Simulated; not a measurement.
# C4H4: the cost of one run

All numbers are computed with an electronic-structure code through its Python package. Level of theory: PBE/def2-SVPD.

## (1) The system

Bond lengths: C1–C2 1.337 Å, C2–C3 1.419 Å, C3–C4 1.200 Å, C1–H5 1.086 Å, C1–H6 1.085 Å, C2–H7 1.086 Å, C4–H8 1.065 Å. Angles: C1–C2–C3 121.5°, C1–C2–H7 120.3°, C3–C2–H7 118.1°, C2–C1–H5 121.7°, C2–C1–H6 120.6°, H5–C1–H6 117.6°, C2–C3–C4 179.8°, C3–C4–H8 179.9°.

No structure file is read: the coordinates are typed or built in the script.

## (2) The code

c4h4.py

```python
# -*- coding: utf-8 -*-
import dft


def single_point(molecule, charge=0, unpaired=0):
    calc = molecule.calculation().basis(gaussian="def2-SVPD").functional("pbe")
    if charge:
        calc = calc.charge(charge)
    if unpaired:
        calc = calc.spin("collinear", total=unpaired)
    report = calc.run(threads=1, pin="off").report
    if report["published_state_doubts"]:
        print("  doubts:", report["published_state_doubts"])
    return report["free_energy_ev"]


def main():
    c4h4 = (
        dft.Crystal.molecule()
        .atom("C", (-1.1257, 0.7412, 0.5393))
        .atom("C", (-0.6094, -0.3574, -0.0208))
        .atom("C", (0.7696, -0.448, -0.3445))
        .atom("C", (1.9351, -0.5287, -0.6198))
        .atom("H", (-0.5126, 1.6074, 0.7691))
        .atom("H", (-2.1821, 0.7947, 0.7807))
        .atom("H", (-1.2443, -1.2105, -0.2407))
        .atom("H", (2.9695, -0.5988, -0.8635))
    )

    parent = single_point(c4h4, 0, 0)
    cation = single_point(c4h4, 1, 1)
    print(f"E(N)   = {parent:.5f} eV")
    print(f"E(N-1) = {cation:.5f} eV  (1 unpaired)")
    print(f"vertical ionisation energy {cation - parent:.3f} eV")
    anion = single_point(c4h4, -1, 1)
    print(f"E(N+1) = {anion:.5f} eV  (1 unpaired)")
    print(f"vertical electron affinity {parent - anion:.3f} eV" + ("" if anion < parent else " (unbound in this basis)"))
    print(f"fundamental gap IP - EA = {cation + anion - 2 * parent:.3f} eV")


if __name__ == "__main__":
    main()
```

## (3) What the engine is handed

The package turns the script's settings into the engine's input (first run):

```yaml
crystal:
  periodic: [false, false, false]
  atoms:
    - { symbol: C, position_ang: [-1.1257, 0.7412, 0.5393] }
    - { symbol: C, position_ang: [-0.6094, -0.3574, -0.0208] }
    - { symbol: C, position_ang: [0.7696, -0.448, -0.3445] }
    - { symbol: C, position_ang: [1.9351, -0.5287, -0.6198] }
    - { symbol: H, position_ang: [-0.5126, 1.6074, 0.7691] }
    - { symbol: H, position_ang: [-2.1821, 0.7947, 0.7807] }
    - { symbol: H, position_ang: [-1.2443, -1.2105, -0.2407] }
    - { symbol: H, position_ang: [2.9695, -0.5988, -0.8635] }
basis:
  gaussian:
    orbitals: def2-SVPD
hamiltonian:
  xc: pbe
```

## (4) Running it

Started as:

```bash
python c4h4.py
```

**Question.** How long does this script take on 1 thread of AMD EPYC 9R45 (Zen 5), shared host, and how much memory does it need?

About 5.8 s, with a peak of 0.26 GiB.
